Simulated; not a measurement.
Rock-salt TiN

Calculation: r²SCAN+rVV10 (plane waves, PAW).

Run with plane-wave cutoff 600 eV, 16×16×16 k mesh, Fermi–Dirac smearing 0.1 eV, finite displacements, no spin polarisation, scalar-relativistic PAW data made under PBE.

Cell (relaxed at this level):

```cif
data_NTi
_chemical_formula_sum 'Ti1 N1'
_space_group_name_H-M_alt 'P 1'
_space_group_IT_number 1
_cell_length_a 2.98743
_cell_length_b 2.98743
_cell_length_c 2.98743
_cell_angle_alpha 60.000
_cell_angle_beta 60.000
_cell_angle_gamma 60.000
loop_
_space_group_symop_operation_xyz
  'x, y, z'
loop_
_atom_site_label
_atom_site_type_symbol
_atom_site_fract_x
_atom_site_fract_y
_atom_site_fract_z
_atom_site_occupancy
Ti1 Ti 0.00000 0.00000 0.00000 1
N1 N 0.50000 0.50000 0.50000 1
```

For rock-salt TiN, the TO(Γ) frequency comes out as 530 cm⁻¹.

It cost about 12 core-minutes (a rough figure) of CPU time.
